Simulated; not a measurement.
# Which isomer of CH2PSi gives these data?

These gas-phase data were calculated for one isomer of CH2PSi at B3LYP-D3(BJ)/def2-SVP (harmonic, unscaled wavenumbers; equilibrium rotational constants with average atomic masses):

- rotational constants: 20.38, 6.3, 4.955 GHz
- all wavenumbers above 1500 cm⁻¹: 3186, 2051

Candidates:

(1) `[SiH2]C#P`, a doublet
(2) `C1=P[SiH]1`, a doublet

Problem. Which candidate do the data belong to?

Solution. Candidate (2). The band at 3186 cm⁻¹ lies where the C–H stretch is expected; (1) has no mode between 2750 and 3290 cm⁻¹.

The same quantities for all candidates:

```
     rotational constants (GHz)  wavenumbers above 1500 cm⁻¹  E above the lowest, B3LYP-D3(BJ)/def2-SVP (kcal/mol)
(1)         138.3, 2.837, 2.796                   2238, 2214                                                   0.0
(2)           20.38, 6.3, 4.955                   3186, 2051                                                   3.9
```

Harmonic stretches to hydrogen usually lie a few per cent above observed fundamentals. Open shells are spin-unrestricted. Programs: an electronic-structure code.

Run times: 4 timed runs behind this (inputs of 5 atoms) took 13 to 26 s of wall time each, on one thread of Intel Xeon 6975P-C (Granite Rapids). Launch command: `dft run input.yaml --threads 1 --pin off --max-ram 2610MiB --events-out events.jsonl --progress --plain --runs-dir runs`. The hosts were shared with other jobs. The program was a development build.
